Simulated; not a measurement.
The same path of AlClFH (4 atoms, charge 0, multiplicity 1) was run twice with different band settings. Lost on the way: Al1–H2, Al1–Cl3. Made: H2–Cl3.

Theory: RKS B3LYP-D4/6-31G*.

Relaxed end points:

```xyz
4
Properties=species:S:1:pos:R:3
Al 0.353 0.000 0.339
H 0.067 0.000 1.879
Cl 2.310 0.000 -0.422
F -0.896 0.000 -0.736
```

```xyz
4
Properties=species:S:1:pos:R:3
Al -1.714 0.000 -0.420
H 2.277 0.000 1.995
Cl 1.628 0.000 0.881
F -0.356 0.000 -1.398
```

Common settings: movable images 7; climbing image yes; spring 5.0 eV/Å²; start path through a guess of the saddle point; force threshold 0.03 eV/Å; iteration limit 60; end points relaxed.

| run | optimiser |
| --- | --- |
| 1 | quadratic models (default) |
| 2 | lbfgs |

What does each run give, and how far can it be trusted?

Run 1: converged after 20 iterations, highest image 3.023 eV above the first end. Neighbouring images differ by up to 1.4 eV, so the band resolves the path poorly. A vibrational analysis at the climbing image gives one clearly imaginary mode, 1033i cm⁻¹: a first-order saddle point.
Run 2: converged after 59 iterations, highest image 3.023 eV above the first end. Neighbouring images differ by up to 1.3 eV, so the band resolves the path poorly. Another band between the same ends (7 images) ends at a top of the same energy, where a vibrational analysis finds 1 clearly imaginary mode.
The orbitals stay closed-shell, which can raise the energy where a bond breaks towards radicals; this wasn't checked here.

Wall time of the runs: B3LYP-D4/6-31G* vibrational analysis, 17 s; B3LYP-D4/6-31G* relaxation (2 runs, 4 atoms), 9.5 to 43 s each; B3LYP-D4/6-31G* path search (2 runs, 4 atoms), 3.2 to 7.9 min each. They ran on one thread of Arm Neoverse V2. The times give a sense of scale, and aren't a controlled comparison. The hosts were shared, and the program was a development build.
